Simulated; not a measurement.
# Nudged elastic band run: CH5BO

Input:

```yaml
crystal:
  periodic: [false, false, false]
  atoms:
    - { symbol: B, position_ang: [0.113893, -0.172717, 0.116939] }
    - { symbol: H, position_ang: [0.092652, -0.177656, 1.334903] }
    - { symbol: O, position_ang: [1.301085, -0.329089, -0.520243] }
    - { symbol: H, position_ang: [2.047502, -0.434436, 0.08284] }
    - { symbol: C, position_ang: [-1.198007, 0.006816, -0.722007] }
    - { symbol: H, position_ang: [-1.912917, -0.800057, -0.47804] }
    - { symbol: H, position_ang: [-1.706223, 0.946207, -0.438987] }
    - { symbol: H, position_ang: [-1.025683, 0.009031, -1.809304] }
basis:
  gaussian: { orbitals: def2-SVP }
hamiltonian:
  xc: b3lyp
  dispersion: d4
neb:
  order_check: false
  images: 5
  f_tol: 0.03
  max_iterations: 60
  final_atoms:
    - { symbol: B, position_ang: [-0.69910587, -0.86951618, 0.37231496] }
    - { symbol: H, position_ang: [1.21351924, -0.14908959, 1.09869954] }
    - { symbol: O, position_ang: [1.39905074, 0.3110689, 0.25854283] }
    - { symbol: H, position_ang: [1.91847958, -0.35040108, -0.22490308] }
    - { symbol: C, position_ang: [-1.4039563, -0.11772845, -0.77423649] }
    - { symbol: H, position_ang: [-2.44910633, -0.46142586, -0.87227444] }
    - { symbol: H, position_ang: [-1.39104618, 0.96737053, -0.56031384] }
    - { symbol: H, position_ang: [-0.87553288, -0.28217928, -1.73172847] }
  initial_path:
    images:
      - { positions_ang: [[0.113893, -0.172717, 0.116939], [0.092652, -0.177656, 1.334903], [1.301085, -0.329089, -0.520243], [2.047502, -0.434436, 0.08284], [-1.198007, 0.006816, -0.722007], [-1.912917, -0.800057, -0.47804], [-1.706223, 0.946207, -0.438987], [-1.025683, 0.009031, -1.809304]] }
      - { positions_ang: [[0.07500585, -0.11784954, 0.07982723], [0.29407956, -0.13187088, 1.29202562], [1.40064787, -0.22276137, -0.29347831], [1.99911215, -0.608626, 0.04905449], [-1.25917426, 0.00866148, -0.74997243], [-1.92271703, -0.84163434, -0.52112362], [-1.80066018, 0.92499148, -0.45315588], [-1.07399195, 0.03718818, -1.8370761]] }
      - { positions_ang: [[0.03611869, -0.06298208, 0.04271546], [0.49550711, -0.08608575, 1.24914823], [1.50021075, -0.11643375, -0.06671362], [1.95072229, -0.78281601, 0.01526898], [-1.32034153, 0.01050695, -0.77793785], [-1.93251706, -0.88321168, -0.56420723], [-1.89509736, 0.90377596, -0.46732476], [-1.1223009, 0.06534535, -1.86484821]] }
      - { positions_ang: [[-0.00276846, -0.00811462, 0.0056037], [0.69693467, -0.04030063, 1.20627085], [1.59977362, -0.01010612, 0.16005107], [1.90233244, -0.95700601, -0.01851654], [-1.38150879, 0.01235243, -0.80590328], [-1.94231708, -0.92478902, -0.60729085], [-1.98953453, 0.88256044, -0.48149364], [-1.17060985, 0.09350253, -1.89262031]] }
      - { positions_ang: [[-0.23488093, -0.29524847, 0.12784078], [0.86912952, -0.07656362, 1.17041375], [1.53286599, 0.09695222, 0.19288166], [1.90771482, -0.75480437, -0.08731205], [-1.3889913, -0.03100786, -0.79534768], [-2.11124683, -0.77033463, -0.69561871], [-1.79003841, 0.91083047, -0.50776704], [-1.07225086, -0.03172474, -1.8389897]] }
      - { positions_ang: [[-0.4669934, -0.58238232, 0.25007787], [1.04132438, -0.1128266, 1.13455665], [1.46595836, 0.20401056, 0.22571224], [1.9130972, -0.55260272, -0.15610757], [-1.3964738, -0.07436816, -0.78479209], [-2.28017658, -0.61588024, -0.78394658], [-1.5905423, 0.9391005, -0.53404044], [-0.97389187, -0.15695201, -1.78535908]] }
      - { positions_ang: [[-0.69910587, -0.86951618, 0.37231496], [1.21351924, -0.14908959, 1.09869954], [1.39905074, 0.3110689, 0.25854283], [1.91847958, -0.35040108, -0.22490308], [-1.4039563, -0.11772845, -0.77423649], [-2.44910633, -0.46142586, -0.87227444], [-1.39104618, 0.96737053, -0.56031384], [-0.87553288, -0.28217928, -1.73172847]] }
```

Launched with:

```bash
$ dft run input.yaml --threads 1 --pin off --max-ram 2048MiB --backend cpu --events-out ev --progress --plain --runs-dir out
```

Output, in part (warnings, iteration lines):

```
NEB end point (image 0): max|allowed force component| = 1.973e-2 eV/Å (the criterion of neb.relax_end_points is 1.000e-2)
NEB end point (image 6): max|allowed force component| = 1.112e-2 eV/Å (the criterion of neb.relax_end_points is 1.000e-2)
NEB iter   1: max|band force component| = 1.241e1 eV/Å  barrier→ = 5.9491 eV  barrier← = 1.0932 eV  Δτ_max = 0.2000 Å  (166 SCF iters)
NEB iter   2: max|band force component| = 2.736e0 eV/Å  barrier→ = 5.1141 eV  barrier← = 0.2582 eV  Δτ_max = 0.1981 Å  (141 SCF iters)
NEB iter   3: max|band force component| = 1.793e0 eV/Å  barrier→ = 4.9263 eV  barrier← = 0.0704 eV  Δτ_max = 0.1968 Å  (135 SCF iters)
NEB iter   4: max|band force component| = 1.114e0 eV/Å  barrier→ = 4.9074 eV  barrier← = 0.0516 eV  Δτ_max = 0.1683 Å  (138 SCF iters)
NEB iter   5: max|band force component| = 5.140e-1 eV/Å  barrier→ = 4.9017 eV  barrier← = 0.0459 eV  Δτ_max = 0.0411 Å  (134 SCF iters)
NEB iter   6: max|band force component| = 2.258e-1 eV/Å  barrier→ = 4.9007 eV  barrier← = 0.0449 eV  CI = image 5  Δτ_max = 0.2000 Å  (125 SCF iters)
NEB iter   7: max|band force component| = 1.682e0 eV/Å  barrier→ = 5.0226 eV  barrier← = 0.1667 eV  CI = image 5  Δτ_max = 0.0992 Å  (132 SCF iters)
NEB iter   8: max|band force component| = 8.612e-1 eV/Å  barrier→ = 5.0304 eV  barrier← = 0.1746 eV  CI = image 5  Δτ_max = 0.1003 Å  (128 SCF iters)
NEB iter   9: max|band force component| = 4.862e-1 eV/Å  barrier→ = 5.0577 eV  barrier← = 0.2018 eV  CI = image 5  Δτ_max = 0.1025 Å  (128 SCF iters)
NEB iter  10: max|band force component| = 4.096e-1 eV/Å  barrier→ = 5.0583 eV  barrier← = 0.2024 eV  CI = image 5  Δτ_max = 0.0387 Å  (125 SCF iters)
NEB iter  11: max|band force component| = 1.186e-1 eV/Å  barrier→ = 5.0560 eV  barrier← = 0.2002 eV  CI = image 5  Δτ_max = 0.0103 Å  (116 SCF iters)
NEB iter  12: max|band force component| = 1.028e-1 eV/Å  barrier→ = 5.0550 eV  barrier← = 0.1992 eV  CI = image 5  Δτ_max = 0.0220 Å  (115 SCF iters)
NEB iter  13: max|band force component| = 6.320e-2 eV/Å  barrier→ = 5.0543 eV  barrier← = 0.1984 eV  CI = image 5  Δτ_max = 0.0202 Å  (118 SCF iters)
NEB iter  14: max|band force component| = 8.617e-2 eV/Å  barrier→ = 5.0537 eV  barrier← = 0.1978 eV  CI = image 5  Δτ_max = 0.0221 Å  (118 SCF iters)
NEB iter  15: max|band force component| = 5.833e-2 eV/Å  barrier→ = 5.0529 eV  barrier← = 0.1971 eV  CI = image 5  Δτ_max = 0.0195 Å  (118 SCF iters)
NEB iter  16: max|band force component| = 5.419e-2 eV/Å  barrier→ = 5.0522 eV  barrier← = 0.1963 eV  CI = image 5  Δτ_max = 0.0196 Å  (118 SCF iters)
NEB iter  17: max|band force component| = 6.201e-2 eV/Å  barrier→ = 5.0515 eV  barrier← = 0.1956 eV  CI = image 5  Δτ_max = 0.0255 Å  (118 SCF iters)
NEB iter  18: max|band force component| = 6.755e-2 eV/Å  barrier→ = 5.0505 eV  barrier← = 0.1946 eV  CI = image 5  Δτ_max = 0.0272 Å  (118 SCF iters)
NEB iter  19: max|band force component| = 1.261e-1 eV/Å  barrier→ = 5.0494 eV  barrier← = 0.1935 eV  CI = image 5  Δτ_max = 0.0136 Å  (116 SCF iters)
NEB iter  20: max|band force component| = 7.465e-2 eV/Å  barrier→ = 5.0486 eV  barrier← = 0.1928 eV  CI = image 5  Δτ_max = 0.0136 Å  (118 SCF iters)
NEB iter  21: max|band force component| = 8.205e-2 eV/Å  barrier→ = 5.0477 eV  barrier← = 0.1919 eV  CI = image 5  Δτ_max = 0.0136 Å  (113 SCF iters)
NEB iter  22: max|band force component| = 8.732e-2 eV/Å  barrier→ = 5.0468 eV  barrier← = 0.1909 eV  CI = image 5  Δτ_max = 0.0272 Å  (116 SCF iters)
NEB iter  23: max|band force component| = 8.849e-2 eV/Å  barrier→ = 5.0461 eV  barrier← = 0.1902 eV  CI = image 5  Δτ_max = 0.0153 Å  (118 SCF iters)
NEB iter  24: max|band force component| = 8.745e-2 eV/Å  barrier→ = 5.0456 eV  barrier← = 0.1897 eV  CI = image 5  Δτ_max = 0.0231 Å  (110 SCF iters)
NEB iter  25: max|band force component| = 8.508e-2 eV/Å  barrier→ = 5.0448 eV  barrier← = 0.1889 eV  CI = image 5  Δτ_max = 0.0271 Å  (118 SCF iters)
NEB iter  26: max|band force component| = 8.442e-2 eV/Å  barrier→ = 5.0439 eV  barrier← = 0.1880 eV  CI = image 5  Δτ_max = 0.0375 Å  (118 SCF iters)
NEB iter  27: max|band force component| = 1.588e-1 eV/Å  barrier→ = 5.0428 eV  barrier← = 0.1869 eV  CI = image 5  Δτ_max = 0.0187 Å  (118 SCF iters)
NEB iter  28: max|band force component| = 9.341e-2 eV/Å  barrier→ = 5.0416 eV  barrier← = 0.1858 eV  CI = image 5  Δτ_max = 0.0188 Å  (116 SCF iters)
NEB iter  29: max|band force component| = 9.743e-2 eV/Å  barrier→ = 5.0409 eV  barrier← = 0.1851 eV  CI = image 5  Δτ_max = 0.0094 Å  (117 SCF iters)
NEB iter  30: max|band force component| = 9.288e-2 eV/Å  barrier→ = 5.0405 eV  barrier← = 0.1846 eV  CI = image 5  Δτ_max = 0.0187 Å  (113 SCF iters)
NEB iter  31: max|band force component| = 7.670e-2 eV/Å  barrier→ = 5.0402 eV  barrier← = 0.1843 eV  CI = image 5  Δτ_max = 0.0373 Å  (112 SCF iters)
NEB iter  32: max|band force component| = 9.087e-2 eV/Å  barrier→ = 5.0398 eV  barrier← = 0.1839 eV  CI = image 5  Δτ_max = 0.0729 Å  (112 SCF iters)
NEB iter  33: max|band force component| = 1.765e-1 eV/Å  barrier→ = 5.0394 eV  barrier← = 0.1835 eV  CI = image 5  Δτ_max = 0.0370 Å  (121 SCF iters)
NEB iter  34: max|band force component| = 2.668e-1 eV/Å  barrier→ = 5.0391 eV  barrier← = 0.1832 eV  CI = image 5  Δτ_max = 0.0718 Å  (113 SCF iters)
NEB iter  35: max|band force component| = 4.265e-1 eV/Å  barrier→ = 5.0388 eV  barrier← = 0.1829 eV  CI = image 5  Δτ_max = 0.1414 Å  (119 SCF iters)
NEB iter  36: max|band force component| = 6.299e-1 eV/Å  barrier→ = 5.0386 eV  barrier← = 0.1827 eV  CI = image 5  Δτ_max = 0.0707 Å  (127 SCF iters)
NEB iter  37: max|band force component| = 8.143e-1 eV/Å  barrier→ = 5.0385 eV  barrier← = 0.1826 eV  CI = image 5  Δτ_max = 0.0728 Å  (120 SCF iters)
NEB iter  38: max|band force component| = 5.557e-1 eV/Å  barrier→ = 5.0385 eV  barrier← = 0.1826 eV  CI = image 5  Δτ_max = 0.1435 Å  (119 SCF iters)
NEB iter  39: max|band force component| = 3.949e-1 eV/Å  barrier→ = 5.0384 eV  barrier← = 0.1825 eV  CI = image 5  Δτ_max = 0.1446 Å  (125 SCF iters)
NEB iter  40: max|band force component| = 3.168e-1 eV/Å  barrier→ = 5.0384 eV  barrier← = 0.1825 eV  CI = image 5  Δτ_max = 0.1455 Å  (120 SCF iters)
NEB iter  41: max|band force component| = 3.521e-1 eV/Å  barrier→ = 5.0384 eV  barrier← = 0.1825 eV  CI = image 5  Δτ_max = 0.0727 Å  (120 SCF iters)
NEB iter  42: max|band force component| = 2.457e-1 eV/Å  barrier→ = 5.0383 eV  barrier← = 0.1825 eV  CI = image 5  Δτ_max = 0.0729 Å  (116 SCF iters)
NEB iter  43: max|band force component| = 2.160e-1 eV/Å  barrier→ = 5.0383 eV  barrier← = 0.1825 eV  CI = image 5  Δτ_max = 0.0729 Å  (114 SCF iters)
NEB iter  44: max|band force component| = 2.108e-1 eV/Å  barrier→ = 5.0383 eV  barrier← = 0.1824 eV  CI = image 5  Δτ_max = 0.0721 Å  (115 SCF iters)
NEB iter  45: max|band force component| = 4.915e-1 eV/Å  barrier→ = 5.0383 eV  barrier← = 0.1824 eV  CI = image 5  Δτ_max = 0.0361 Å  (114 SCF iters)
NEB iter  46: max|band force component| = 2.652e-1 eV/Å  barrier→ = 5.0383 eV  barrier← = 0.1824 eV  CI = image 5  Δτ_max = 0.0356 Å  (108 SCF iters)
NEB iter  47: max|band force component| = 1.237e-1 eV/Å  barrier→ = 5.0383 eV  barrier← = 0.1824 eV  CI = image 5  Δτ_max = 0.0720 Å  (111 SCF iters)
NEB iter  48: max|band force component| = 1.790e-1 eV/Å  barrier→ = 5.0383 eV  barrier← = 0.1824 eV  CI = image 5  Δτ_max = 0.0360 Å  (111 SCF iters)
NEB iter  49: max|band force component| = 1.426e-1 eV/Å  barrier→ = 5.0383 eV  barrier← = 0.1824 eV  CI = image 5  Δτ_max = 0.0722 Å  (110 SCF iters)
NEB iter  50: max|band force component| = 1.301e-1 eV/Å  barrier→ = 5.0383 eV  barrier← = 0.1824 eV  CI = image 5  Δτ_max = 0.1449 Å  (109 SCF iters)
NEB iter  51: max|band force component| = 1.629e-1 eV/Å  barrier→ = 5.0383 eV  barrier← = 0.1824 eV  CI = image 5  Δτ_max = 0.0715 Å  (119 SCF iters)
NEB iter  52: max|band force component| = 2.301e-1 eV/Å  barrier→ = 5.0383 eV  barrier← = 0.1824 eV  CI = image 5  Δτ_max = 0.0358 Å  (112 SCF iters)
NEB iter  53: max|band force component| = 1.908e-1 eV/Å  barrier→ = 5.0383 eV  barrier← = 0.1824 eV  CI = image 5  Δτ_max = 0.0358 Å  (108 SCF iters)
NEB iter  54: max|band force component| = 2.694e-1 eV/Å  barrier→ = 5.0383 eV  barrier← = 0.1824 eV  CI = image 5  Δτ_max = 0.0179 Å  (108 SCF iters)
NEB iter  55: max|band force component| = 2.314e-1 eV/Å  barrier→ = 5.0383 eV  barrier← = 0.1824 eV  CI = image 5  Δτ_max = 0.0357 Å  (109 SCF iters)
NEB iter  56: max|band force component| = 3.038e-1 eV/Å  barrier→ = 5.0383 eV  barrier← = 0.1824 eV  CI = image 5  Δτ_max = 0.0713 Å  (106 SCF iters)
NEB iter  57: max|band force component| = 4.074e-1 eV/Å  barrier→ = 5.0383 eV  barrier← = 0.1824 eV  CI = image 5  Δτ_max = 0.1366 Å  (107 SCF iters)
NEB iter  58: max|band force component| = 2.644e-1 eV/Å  barrier→ = 5.0383 eV  barrier← = 0.1824 eV  CI = image 5  Δτ_max = 0.1280 Å  (114 SCF iters)
NEB iter  59: max|band force component| = 1.670e-1 eV/Å  barrier→ = 5.0383 eV  barrier← = 0.1824 eV  CI = image 5  Δτ_max = 0.1429 Å  (111 SCF iters)
NEB iter  60: max|band force component| = 1.642e-1 eV/Å  barrier→ = 5.0383 eV  barrier← = 0.1824 eV  CI = image 5  Δτ_max = 0.1419 Å  (116 SCF iters)
Error: NEB band did not converge after 60 iterations: max|band force component| = 1.64e-1 eV/Å (threshold 3.0e-2); raise `neb.max_iterations` in a new run, which can start from the last band evaluated (`neb.initial_path`, with `crystal.atoms` and `neb.final_atoms` set to its first and last images), …
```

It did not converge within its limit. The band didn't meet its force threshold, so its energies are provisional: the largest band force was still 0.16 eV/Å, and over the last iterations the top stayed at 5.04 eV. Neighbouring images lie up to 1.7 Å apart, so the band is torn or far too coarse. The orbitals stay closed-shell, which can raise the energy where a bond breaks towards radicals; this wasn't checked here.

Final band (atoms are numbered from 1 in the order of the input):

| image | path coordinate (Å) | energy (kJ/mol) | B1–H2 (Å) | B1–O3 (Å) | H2–O3 (Å) |
| --- | --- | --- | --- | --- | --- |
| 0 | 0.00 | 0.0 | 1.22 | 1.36 | 2.22 |
| 1 | 1.72 | 2.3 | 1.22 | 1.36 | 2.22 |
| 2 | 3.45 | 41.5 | 1.22 | 1.36 | 2.29 |
| 3 | 5.15 | 5.1 | 1.21 | 1.36 | 2.16 |
| 4 | 6.85 | 6.5 | 1.22 | 1.35 | 2.22 |
| 5 | 8.51 | 486.1 | 1.59 | 1.58 | 1.06 |
| 6 | 9.66 | 468.5 | 2.17 | 2.41 | 0.98 |

The run took 7.9 min on 1 thread of Arm Neoverse V1 (shared host), peak memory 0.12 GiB.
